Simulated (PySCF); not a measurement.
**SiNH5 (Si(NH2)H3): levels of theory compared**

Wanted: a comparison of 6 runs (PBE/STO-3G, SVWN5/STO-3G, MP2/STO-3G, CCSDT/STO-3G, CISD/STO-3G, CCSD(T)/STO-3G) of SiNH5 (Si(NH2)H3). The job is set up through a Python script.

The calculation is run with PySCF 2.14.0.

6 further runs of the same task are left out: 6 set aside as unsound or not needed.

## (1) The structure to begin with

SiNH5: 7 atoms, total charge 0, spin state singlet. SMILES: `[H][Si]([H])([H])N`. The N2–H4 distance was set to 1.511 Å, away from the relaxed value. At this shape a bond of the SMILES string is far longer than usual.

Bond lengths: Si1–N2 1.723 Å, N2–H3 1.007 Å, Si1–H5 1.460 Å, Si1–H6 1.461 Å, Si1–H7 1.472 Å. Angles: Si1–N2–H3 118.6°, N2–Si1–H5 105.0°, N2–Si1–H6 105.1°, N2–Si1–H7 115.3°, H5–Si1–H6 113.3°, H5–Si1–H7 109.2°, H6–Si1–H7 109.1°. A long bond or contact: N2–H4 1.511 Å.

## (2) The energy at PBE/STO-3G (run 1)

Input file geometry.xyz:

```xyz
7
H5NSi
Si     0.426490    -0.061978    -0.941647
N      0.517840     0.114332     0.769903
H      1.134860    -0.492548     1.285133
H     -0.763660     0.307400     1.545850
H      1.814930    -0.074278    -1.394197
H     -0.320740     1.104992    -1.404757
H     -0.246640    -1.284068    -1.412227
```

Input file job.py:

```python
from pyscf import gto, dft

system = gto.M(
    atom='geometry.xyz',
    basis='sto-3g',
    max_memory=1860,
    charge=0,
    spin=0,
    verbose=3,
)

ks = dft.RKS(system, xc='pbe')
ks.grids.level = 5
ks.conv_tol = 1e-10
ks.kernel()
if not ks.converged:
    ks = ks.newton().run(ks.mo_coeff, ks.mo_occ)

e_tot = ks.e_tot
print(f'total energy: {e_tot:.8f} hartree')
```

Run with:

```bash
OMP_NUM_THREADS=1 python job.py
```

The program printed:

```text
converged SCF energy = -342.818337324901
total energy: -342.81833732 hartree
```

It took 2.8 s on 1 thread of Arm Neoverse V2, shared host; peak memory 0.2 GiB.

## (3) The energy at SVWN5/STO-3G (run 2)

Input file run.py:

```python
from pyscf import gto, dft

system = gto.Mole()
system.atom = '''
Si       0.426490      -0.061978      -0.941647
N        0.517840       0.114332       0.769903
H        1.134860      -0.492548       1.285133
H       -0.763660       0.307400       1.545850
H        1.814930      -0.074278      -1.394197
H       -0.320740       1.104992      -1.404757
H       -0.246640      -1.284068      -1.412227
'''
system.spin = 0
system.basis = 'sto-3g'
system.verbose = 4
system.charge = 0
system.max_memory = 1860
system.build()

calc0 = dft.RKS(system, xc='svwn')
calc0.conv_tol = 1e-10
calc0.grids.level = 5
calc0.kernel()
if not calc0.converged:
    calc0 = calc0.newton().run(calc0.mo_coeff, calc0.mo_occ)

e_final = calc0.e_tot
print(f'total energy: {e_final:.8f} hartree')
```

Run with:

```bash
OMP_NUM_THREADS=1 python run.py
```

The program printed:

```text
PySCF version 2.14.0

[... 77 lines left out ...]
converged SCF energy = -341.358999020651
total energy: -341.35899902 hartree
```

It took 1.9 s on 1 thread of Arm Neoverse V2, shared host; peak memory 0.15 GiB.

Run 3 isn't shown in full; the table further down has it.

## (4) The energy at CCSDT/STO-3G (run 4)

Input file run.py:

```python
from pyscf import gto, scf, cc

mol = gto.Mole()
mol.atom = '''
Si     0.805949    -0.117121    -1.779455
N      0.978576     0.216056     1.454906
H      2.144575    -0.930781     2.428549
H     -1.443108     0.580902     2.921233
H      3.429721    -0.140365    -2.634650
H     -0.606111     2.088132    -2.654606
H     -0.466082    -2.426537    -2.668722
'''
mol.verbose = 3
mol.basis = 'sto-3g'
mol.charge = 0
mol.unit = 'bohr'
mol.max_memory = 1860
mol.build()

calc0 = scf.RHF(mol)
calc0.conv_tol = 1e-10
calc0.kernel()
if not calc0.converged:
    calc0 = calc0.newton().run(calc0.mo_coeff, calc0.mo_occ)

mycc = cc.CCSDT(calc0, frozen=6)
mycc.kernel()
e_final = mycc.e_tot
print(f'total energy: {e_final:.8f} hartree')
```

Run with:

```bash
OMP_NUM_THREADS=1 python run.py
```

The program printed:

```text
converged SCF energy = -342.126261489027
_make_eris_incore_RCCSDT

WARN: A large `blksize` is being used, which may cause large memory consumption
      for storing contraction intermediates. If memory is sufficient, consider using
      `pyscf.cc.rccsdt_highm.RCCSDT` instead.

RCCSDT converged
E(RCCSDT) = -342.279709636291   E_corr = -0.1534481472638826
E_corr(same-spin) = -0.00716483283924527
E_corr(oppo-spin) = -0.146283314424637
total energy: -342.27970964 hartree
```

Wall time 0.9 s (1 thread of Arm Neoverse V2, shared host); peak memory 0.11 GiB.

Run 5 isn't shown in full; the table further down has it.

## (5) The energy at CCSD(T)/STO-3G (run 6)

Input file run.py:

```python
from pyscf import gto, scf, cc

mol = gto.M(
    atom=[
    ('Si', (0.426490, -0.061978, -0.941647)),
    ('N', (0.517840, 0.114332, 0.769903)),
    ('H', (1.134860, -0.492548, 1.285133)),
    ('H', (-0.763660, 0.307400, 1.545850)),
    ('H', (1.814930, -0.074278, -1.394197)),
    ('H', (-0.320740, 1.104992, -1.404757)),
    ('H', (-0.246640, -1.284068, -1.412227)),
],
    verbose=4,
    basis='sto-3g',
    spin=0,
    max_memory=1860,
)

calc0 = scf.RHF(mol)
calc0.conv_tol = 1e-10
calc0.kernel()
if not calc0.converged:
    calc0 = calc0.newton().run(calc0.mo_coeff, calc0.mo_occ)

mycc = cc.CCSD(calc0, frozen=6)
mycc.kernel()
e_t = mycc.ccsd_t()
energy = mycc.e_tot + e_t
print(f'total energy: {energy:.8f} hartree')
```

Run with:

```bash
OMP_NUM_THREADS=1 python run.py
```

The program printed:

```text
PySCF version 2.14.0

[... 59 lines left out ...]
converged SCF energy = -342.126261474303
[... 12 lines left out ...]
Init t2, MP2 energy = -342.233743235658  E_corr(MP2) -0.107481761354788
[... 14 lines left out ...]
CCSD converged
[... 2 lines left out ...]
total energy: -342.27928848 hartree
```

Wall time 0.58 s (1 thread of Arm Neoverse V2, shared host); peak memory 0.1 GiB.

## (6) All runs side by side

```tsv
run	level	integration grid	frozen core orbitals	energy (Eh)	dipole moment (D) of the reference	HOMO energy (eV)	LUMO energy (eV)	wall time
1	PBE/STO-3G	5	–	-342.818337	0.98	-1.58	1.95	2.8 s
2	SVWN5/STO-3G	5	–	-341.358999	1.01	-1.33	2.20	1.9 s
3	MP2/STO-3G	–	6	-342.233743	1.07	-7.90	8.61	0.56 s
4	CCSDT/STO-3G	–	6	-342.279710	1.07	-7.90	8.61	0.9 s
5	CISD/STO-3G	–	6	-342.266823	1.07	-7.90	8.61	0.52 s
6	CCSD(T)/STO-3G	–	6	-342.279288	1.07	-7.90	8.61	0.58 s
```

## (7) What came out

| quantity | value |
| --- | --- |
| run 6: total energy | -342.27929 Eh |
| run 6: dipole moment (Hartree–Fock density) | 1.07 D |
| run 6: HOMO energy (Hartree–Fock orbitals) | -7.90 eV |
| run 6: LUMO energy (Hartree–Fock orbitals) | 8.61 eV |
| run 6: HOMO–LUMO gap (Hartree–Fock orbitals) | 16.51 eV |
| run 6: correlation energy (6 core orbitals frozen) | -153.0 mEh |
| run 6: (T) correction | -1.49 mEh |
| run 6: T1 diagnostic | 0.011 |

Totals of different functionals can't be ranked against each other. In runs 1, 2, 3, 4, 5, 6 the basis is minimal, so the values are rough. All runs together took 7.3 s, the longest 2.8 s.
